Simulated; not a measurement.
System: C3H5, charge 0, doublet. C3H5 (SMILES C=[C]C, doublet).
B3LYP-D3(BJ)/def2-TZVP minimum from the program:
```xyz
8

C      1.3206     0.2440     0.0036
C      0.0250     0.3975    -0.0063
H      1.7758    -0.7501     0.0222
H      2.0084     1.0832    -0.0060
C     -1.2071    -0.3930    -0.0005
H     -0.9820    -1.4692     0.0181
H     -1.8216    -0.1633     0.8734
H     -1.8116    -0.1916    -0.8883
```
Charge 0, spin multiplicity 2.

Atomisation energy term by term, kcal/mol (programs: the program). Radicals and triplets start from unrestricted determinants; spin-orbit coupling is neglected. Cores are frozen in correlated methods. Rows without X2C or -DK are non-relativistic. CBS(X,Y): correlation extrapolated as X^-3, Hartree-Fock from the larger set. A bracket is a step between two methods taken in the basis named. 'core' is core correlation in cc-pwCVTZ, 'X2C' scalar relativity in cc-pVTZ-DK, both at CCSD(T). Where a partner has so few electrons that a lower coupled-cluster level is exact, that level stands in. The UHF reference of C3H5 (C=[C]C, doublet) is spin-contaminated (<S^2> up to 0.16 over the pure value in the sets run).

```tsv
term	basis	kcal/mol
Hartree-Fock	cc-pVQZ	567.43
CCSD correlation	CBS(cc-pVTZ,cc-pVQZ)	165.49
(T)	CBS(cc-pVTZ,cc-pVQZ)	10.50
CCSDT(Q) - CCSD(T)	cc-pVDZ	0.82
core correlation	cc-pwCVTZ	3.30
scalar relativity	X2C, cc-pVTZ-DK	-0.50
minus zero-point energy	B3LYP-D3(BJ)/def2-TZVP, harmonic	-40.93
sum: D0		706.1
```
